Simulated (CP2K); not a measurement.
# C3H4O (SMILES CC=C=O) at HF/STO-3G

Aim: the vertical ionisation energy of C3H4O at HF/STO-3G, from 2 runs. 

The calculation is run with CP2K 2026.2.

3 further runs of the same task are left out: 1 that didn't finish, 2 set aside as unsound or not needed.

### Step 1. Starting point

C3H4O has 8 atoms, charge 0, and is taken as a singlet. SMILES: `CC=C=O`. The coordinates come from a PBE0-D4/def2-TZVP relaxation.

Bond lengths: C1–C2 1.502 Å, C2–C3 1.308 Å, C3–O4 1.160 Å, C1–H5 1.093 Å, C1–H6 1.093 Å, C1–H7 1.090 Å, C2–H8 1.084 Å. Angles: C1–C2–C3 123.5°, C2–C3–O4 179.9°, C1–C2–H8 121.0°, C3–C2–H8 115.6°, C2–C1–H5 111.1°, C2–C1–H6 111.1°, C2–C1–H7 111.3°, H5–C1–H6 107.9°, H5–C1–H7 107.7°, H6–C1–H7 107.7°.

### Step 2. The energy at HF/STO-3G

Input file calc.inp:

```
&GLOBAL
   PROJECT calc
   RUN_TYPE ENERGY
   PRINT_LEVEL MEDIUM
&END GLOBAL

&FORCE_EVAL
   METHOD Quickstep
   &DFT
      BASIS_SET_FILE_NAME ./sto_3g.basis
      POTENTIAL_FILE_NAME POTENTIAL
      CHARGE 0
      MULTIPLICITY 1
      # Quickstep
      &QS
         METHOD GAPW
         EPS_DEFAULT 1.0E-10
      &END QS
      &MGRID
         CUTOFF 280
         REL_CUTOFF 50
         NGRIDS 4
      &END MGRID
      # isolated system
      &POISSON
         PERIODIC NONE
         POISSON_SOLVER MULTIPOLE
      &END POISSON
      # self-consistent field
      &SCF
         SCF_GUESS ATOMIC
         EPS_SCF 1.0E-07
         MAX_SCF 150
         ADDED_MOS 10
         &DIAGONALIZATION
            ALGORITHM STANDARD
         &END DIAGONALIZATION
         &MIXING
            METHOD DIRECT_P_MIXING
            ALPHA 0.4
         &END MIXING
      &END SCF
      # functional
      &XC
         &XC_FUNCTIONAL NONE
         &END XC_FUNCTIONAL
         # exact exchange
         &HF
            FRACTION 1
            &SCREENING
               EPS_SCHWARZ 1.0E-10
               SCREEN_ON_INITIAL_P F
            &END SCREENING
            &INTERACTION_POTENTIAL
               POTENTIAL_TYPE COULOMB
            &END INTERACTION_POTENTIAL
            &MEMORY
               MAX_MEMORY 1050
            &END MEMORY
         &END HF
      &END XC
      # extra output
      &PRINT
         &MOMENTS
            PERIODIC F
            REFERENCE COM
            MAX_MOMENT 1
         &END MOMENTS
         &MO ON
            ENERGIES T
            OCCUPATION_NUMBERS T
            NDIGITS 6
            &EACH
               QS_SCF 0
            &END EACH
            ADD_LAST NUMERIC
         &END MO
         &LOWDIN ON
         &END LOWDIN
         &HIRSHFELD OFF
         &END HIRSHFELD
         &MO_MOLDEN ON
            NDIGITS 8
         &END MO_MOLDEN
      &END PRINT
   &END DFT
   # structure
   &SUBSYS
      # vacuum box
      &CELL
         ABC [angstrom] 10.5 9.8 8.7
         PERIODIC NONE
      &END CELL
      &COORD
         SCALED T
         C    0.40955571   0.58298316   0.48547299
         C    0.45148810   0.44412908   0.53816494
         C    0.56668810   0.39677398   0.51777529
         O    0.66896524   0.35497500   0.49956379
         H    0.33103476   0.57551378   0.40339368
         H    0.37724714   0.64502500   0.58234195
         H    0.48713857   0.63766173   0.42934540
         H    0.38605000   0.37612296   0.59660632
      &END COORD
      &KIND C
         BASIS_SET STO-3G
         POTENTIAL ALL
         LEBEDEV_GRID 194
         RADIAL_GRID 100
      &END KIND
      &KIND O
         BASIS_SET STO-3G
         POTENTIAL ALL
         LEBEDEV_GRID 194
         RADIAL_GRID 100
      &END KIND
      &KIND H
         BASIS_SET STO-3G
         POTENTIAL ALL
         LEBEDEV_GRID 194
         RADIAL_GRID 100
      &END KIND
   &END SUBSYS
&END FORCE_EVAL
```

The run is started by

```
OMP_NUM_THREADS=1 cp2k.psmp calc.inp > calc.out
```

The log of the run:

```text
CP2K| version string:                                       CP2K version 2026.2
[...]
 GLOBAL| Method name                                                        CP2K
[...]
 GLOBAL| Run type                                                         ENERGY
[...]
 *** WARNING in qs_environment.F:2210 :: More added MOs requested than     ***
 *** available. The full set of unoccupied MOs will be used. Use           ***
 *** 'ADDED_MOS -1' to always use all available MOs and to get rid of this ***
[...]
 DFT| Spin restricted Kohn-Sham (RKS) calculation                            RKS
 DFT| Multiplicity                                                             1
[...]
 DFT| Charge                                                                   0
[...]
 QS| Method:                                                                GAPW
[...]
 QS| Density cutoff [a.u.]:                                                140.0
[...]
 QS| Relative density cutoff [a.u.]:                                        25.0
[...]
                             - Atoms:                                          8
[...]
                             - Spherical basis functions:                     24
[...]
 Number of electrons:                                                         30
[...]
     1 P_Mix/Diag. 0.40E+00    0.5     1.25331966      -188.2570325373 -1.88E+02
[...]
    18 DIIS/Diag.  0.11E-06    0.2     0.00000008      -188.3072363760 -1.14E-13
  *** SCF run converged in    18 steps ***
[...]
  Overlap energy of the core charge distribution:               0.00001808743980
  Self energy of the core charge distribution:               -165.89025592049973
  Core Hamiltonian energy:                                    -24.42727900589477
  Hartree energy:                                              58.66637933575688
  Exchange-correlation energy:                                  0.00000000000000
  Hartree-Fock Exchange energy:                               -25.27289588614497
[...]
                     Mulliken Population Analysis
 #  Atom  Element  Kind  Atomic population                           Net charge
       1     C        1          6.163737                             -0.163737
       2     C        1          6.163131                             -0.163131
       3     C        1          5.743739                              0.256261
       4     O        2          8.195283                             -0.195283
       5     H        3          0.935551                              0.064449
       6     H        3          0.935556                              0.064444
       7     H        3          0.937117                              0.062883
       8     H        3          0.925885                              0.074115
 # Total charge                             30.000000                  0.000000
[...]
  Dipole moment [Debye]
    X= -0.7926039E+00 Y=  0.3608074E+00 Z=  0.9140688E-01  Total=      0.8756473
 ENERGY| Total FORCE_EVAL ( QS ) energy [hartree]           -188.307236375956165
[...]
```

It took 5.1 s on 1 thread of Arm Neoverse V1, shared host; peak memory 0.47 GiB.

### Step 3. The doublet cation, same level

Input file run.inp:

```
&GLOBAL
  PROJECT_NAME run
  RUN_TYPE ENERGY
  PRINT_LEVEL MEDIUM
&END

&FORCE_EVAL
  METHOD Quickstep
  &DFT
    BASIS_SET_FILE_NAME ./sto_3g.basis
    POTENTIAL_FILE_NAME POTENTIAL
    CHARGE 1
    MULTIPLICITY 2
    UKS T
    &QS
      METHOD GAPW
      EPS_DEFAULT 1.0E-10
    &END
    ! plane-wave cutoff in Ry
    &MGRID
      CUTOFF 280
      REL_CUTOFF 50
      NGRIDS 4
    &END
    ! cluster boundary conditions
    &POISSON
      PERIODIC NONE
      POISSON_SOLVER MULTIPOLE
    &END
    ! SCF settings
    &SCF
      SCF_GUESS ATOMIC
      EPS_SCF 1.0E-07
      MAX_SCF 150
      ADDED_MOS 10
      &DIAGONALIZATION
        ALGORITHM STANDARD
      &END
      &MIXING
        METHOD DIRECT_P_MIXING
        ALPHA 0.4
      &END
    &END
    ! exchange and correlation
    &XC
      &XC_FUNCTIONAL NONE
      &END
      ! exact exchange
      &HF
        FRACTION 1
        &SCREENING
          EPS_SCHWARZ 1.0E-10
        &END
        &MEMORY
          MAX_MEMORY 1050
        &END
      &END
    &END
    ! extra output
    &PRINT
      &MOMENTS
        PERIODIC F
        REFERENCE COM
        MAX_MOMENT 1
      &END
      &MO ON
        ENERGIES T
        OCCUPATION_NUMBERS T
        NDIGITS 6
        &EACH
          QS_SCF 0
        &END
        ADD_LAST NUMERIC
      &END
      &LOWDIN ON
      &END
      &HIRSHFELD OFF
      &END
    &END
  &END
  &SUBSYS
    &CELL
      ABC 10.5 9.8 8.7
      PERIODIC NONE
    &END
    &COORD
      C     -0.527260     0.797080    -0.183660
      C     -0.086970    -0.563690     0.274760
      C      1.122630    -1.027770     0.097370
      O      2.196540    -1.437400    -0.061070
      H     -1.351730     0.723880    -0.897750
      H     -0.866500     1.405090     0.659100
      H      0.287360     1.332930    -0.671970
      H     -0.774070    -1.230150     0.783200
    &END
    &TOPOLOGY
      &CENTER_COORDINATES
      &END
    &END
    &KIND C
      BASIS_SET STO-3G
      POTENTIAL ALL
      LEBEDEV_GRID 194
      RADIAL_GRID 100
    &END
    &KIND O
      BASIS_SET STO-3G
      POTENTIAL ALL
      LEBEDEV_GRID 194
      RADIAL_GRID 100
    &END
    &KIND H
      BASIS_SET STO-3G
      POTENTIAL ALL
      LEBEDEV_GRID 194
      RADIAL_GRID 100
    &END
  &END
&END
```

The run is started by

```
OMP_NUM_THREADS=1 cp2k.psmp -i run.inp > run.out 2>&1
```

The log of the run (excerpt; [...] marks lines left out):

```text
CP2K| version string:                                       CP2K version 2026.2
[...]
 GLOBAL| Method name                                                        CP2K
[...]
 GLOBAL| Run type                                                         ENERGY
[...]
 DFT| Spin unrestricted (spin-polarized) Kohn-Sham calculation               UKS
 DFT| Multiplicity                                                             2
[...]
 DFT| Charge                                                                   1
[...]
 QS| Method:                                                                GAPW
[...]
 QS| Density cutoff [a.u.]:                                                140.0
[...]
 QS| Relative density cutoff [a.u.]:                                        25.0
[...]
                             - Atoms:                                          8
[...]
                             - Spherical basis functions:                     24
[...]
 Number of electrons:                                                         15
[...]
     1 P_Mix/Diag. 0.40E+00    0.6     0.62668251      -184.0720272178 -1.84E+02
[...]
    31 DIIS/Diag.  0.87E-07    0.4     0.00000009      -188.0977468496 -9.66E-13
  *** SCF run converged in    31 steps ***
[...]
  Overlap energy of the core charge distribution:               0.00001808743471
  Self energy of the core charge distribution:               -165.89025592049973
  Core Hamiltonian energy:                                    -25.78756780332927
  Hartree energy:                                              60.02947596673982
  Exchange-correlation energy:                                  0.00000000000000
  Hartree-Fock Exchange energy:                               -24.79905876759445
[...]
  Ideal and single determinant S**2 :                    0.750000       0.917058
[...]
                     Mulliken Population Analysis
 #  Atom  Element  Kind  Atomic population (alpha,beta) Net charge  Spin moment
       1     C        1         3.030035     3.145631    -0.175666    -0.115596
       2     C        1         3.421783     2.536967     0.041250     0.884817
[...]
  Dipole moment [Debye]
    X= -0.1067352E+01 Y= -0.4160056E+00 Z=  0.5189287E+00  Total=      1.2576122
 ENERGY| Total FORCE_EVAL ( QS ) energy [hartree]           -188.097746849585945
[...]
```

Run time: 13 s. Hardware: 1 thread of Arm Neoverse V1, shared host; peak memory 0.49 GiB.

### Step 4. Results

Level: HF/STO-3G.

```
                                          quantity          value
                       singlet C3H4O: total energy  -188.30724 Eh
                      singlet C3H4O: dipole moment         0.88 D
                        singlet C3H4O: HOMO energy       -6.94 eV
                        singlet C3H4O: LUMO energy        7.43 eV
                      singlet C3H4O: HOMO–LUMO gap       14.37 eV
                      doublet cation: total energy  -188.09775 Eh
doublet cation: HOMO energy (highest over α and β)      -17.75 eV
 doublet cation: LUMO energy (lowest over α and β)       -4.39 eV
                              doublet cation: ⟨S²⟩          0.917
vertical ionisation energy (to the doublet cation)       5.701 eV
```

In words: Removing an electron at fixed nuclei costs 5.70 eV (131 kcal/mol). The negative HOMO energy of the first species, 6.94 eV, lies 1.24 eV above that difference. In a minimal basis such a difference can be off by several eV, whatever the method. ⟨S²⟩ (doublet cation) is 0.92 where a pure doublet has 0.75: the reference is spin-contaminated.
